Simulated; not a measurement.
Trial structure: [hydrogen cyanide]+ (intended: bonds C1–N2, C1–H3), bond C1-N2 stretched by 1.4 A.

```xyz
3

C     -0.4929    -0.0074     0.0000
N      2.0442     0.0307     0.0000
H     -1.5512    -0.0233     0.0000
```
Charge +1, spin multiplicity 2.

Task: What does the optimisation end at, by PBE/6-31G, unrestricted as run?

Result: After 10 energy evaluations the energy has fallen by 149.4 kcal/mol and the intended bonds are there. Against the start: Newly counted as bonds: C1–N2 (2.54 → 1.25 Å). The end point (C∞v): first-order saddle, 812i cm⁻¹. The lowest imaginary mode moves mainly H3. The symmetry of the start probably held the run here.
Displaced along the imaginary mode, the structure relaxes by a further 0.71 kcal/mol and now the bonds are those of the previous point (now against before: sorted bond angles differing by up to 18°). The end point (Cs): minimum.

Final geometry:
```xyz
3

C     -0.0524    -0.0008     0.0546
N      1.1755     0.0177    -0.0257
H     -1.1230    -0.0169    -0.2099
```

Another start of this set ends 23.6 kcal/mol lower at this level (bonds 1 C–N, 1 H–N; C∞v). At the end point <S²> = 0.76. At the first point: This linear structure has bending modes that are not degenerate, as happens for one component of a Π or Δ state; one real determinant describes such a state only in part. At the first point: The multiplicity was held at 2; other spin states were not compared, and one may lie lower. Bonds are judged by distance (1.2 times the sum of covalent radii, 1.32 for bridging hydrogen, 1.5 where pieces are held stiffly; atoms across a flat four-ring of two O, N, S or halogen bridges, and doubly bridged s-block atoms, are not joined).
